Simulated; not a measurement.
# Energy profile

The step: CH₃NOS ([NH][C]([OH])[SH]) + H₂O → CH₃NOS ([NH2][C]([O])[SH]) + H₂O; bonds formed: H1–O7, N5–H6; bonds broken: H1–O2, H6–O7 (atoms numbered as in the saddle structure below).

H1  (-1.261, 0.293, 0.340)
O2  (-0.295, 0.421, 1.054)
C3  (0.681, 0.101, 0.296)
S4  (2.310, 0.174, 0.974)
N5  (0.493, -0.270, -0.936)
H6  (-0.829, -0.201, -1.115)
O7  (-1.878, 0.074, -0.691)
H8  (1.901, 0.607, 2.175)
H9  (1.308, -0.492, -1.484)
H10  (-2.431, -0.708, -0.612)
(Å)

Electronic energies by CCSD(T) at an estimated basis limit (MP2 extrapolated from triple and quadruple zeta, plus CCSD(T) − MP2 in triple zeta), on PBE0-D4/def2-TZVP structures; CH5NO2S, singlet; no counterpoise correction. Program: an electronic-structure code. Basis: def2-TZVPP and def2-QZVPP. Cores are frozen in the correlated methods. Extrapolation: Hartree–Fock as exp(−7.88 √X), correlation as X^−2.97.

(1) Give the profile in eV, counted from the separated reactants. (Judge from chemistry; the value comes from the calculation.)

T1 diagnostic: at most 0.016.

Answers

(1) The calculation gives:
```json
{"point": "separated: CH3NOS (linked as [NH][C]([OH])[SH]; H1, O2, C3, S4, N5, H8, H9; singlet) + H2O (H6, O7, H10; singlet)", "eV": "0.000"}
{"point": "start structure", "eV": "-0.501"}
{"point": "saddle", "eV": "0.005"}
{"point": "end structure", "eV": "-1.020"}
{"point": "separated: H2O (H1, O7, H10; singlet) + CH3NOS (linked as [NH2][C]([O])[SH]; O2, C3, S4, N5, H6, H8, H9; singlet)", "eV": "-0.610"}
```

For scale, one of the runs: CCSD(T)/def2-TZVPP, 236 basis functions (an equivalent command: `dft run in.yaml --threads 4`). The run took 2.8 min on 4 CPU threads (shared host), with 4.6 GiB of host memory at its peak.
